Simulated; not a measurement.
Molecule: CH₅BNO₂, net charge 0, doublet state. It need not be the lowest isomer of its formula. 
Structure (B3LYP-D3(BJ)/def2-TZVP minimum search):
SMILES: OB(O)N[CH2]
```xyz
10

C      1.8460    -0.7063     0.3859
N      0.9293     0.3086     0.1974
B     -0.4662     0.1873    -0.0935
O     -1.1195    -1.0178    -0.1831
O     -1.1694     1.3486    -0.2906
H      1.5961    -1.7044     0.0605
H      2.8742    -0.4512     0.5800
H      1.2822     1.2454     0.3184
H     -0.5873    -1.7820     0.0534
H     -2.1036     1.1866    -0.4523
```
Charge 0, spin multiplicity 2.


Quantity: enthalpy of formation at 298 K (from the atomisation energy, B3LYP-D3(BJ)/def2-TZVP harmonic zero-point and thermal terms from the program, and the atoms' enthalpies of formation in the G2/97 table, which holds older values for B and Si; no spin-orbit terms, and no core term in the frozen-core levels), in eV. Cores are frozen in the correlated levels unless marked. Open shells are spin-unrestricted. Spin-orbit coupling is left out. Non-relativistic. The coupled-cluster limit lacks core correlation, which all-electron functionals hold. CBS(X,Y): correlation extrapolated as X^-3; Hartree-Fock from the larger set.

```csv
level,program,enthalpy of formation at 298 K (eV)
revPBE/def2-TZVPD,unnamed code,-5.40
r2SCAN/def2-TZVPD,unnamed code,-6.22
PBE0/6-31G*,unnamed code,-5.55
PBE0/def2-TZVPD,unnamed code,-6.04
BHLYP-D4/def2-TZVPD,unnamed code + dftd4,-4.56
CAM-B3LYP-D3(BJ)/def2-TZVPD,unnamed code + dftd3,-6.44
CAM-B3LYP/def2-TZVPD,unnamed code,-6.32
CCSD/cc-pVDZ,unnamed code,-1.83
CCSD(T)/cc-pwCVTZ,unnamed code,-4.82
"CCSD(T)/CBS(cc-pVTZ,cc-pVQZ)",unnamed code,-5.96
```
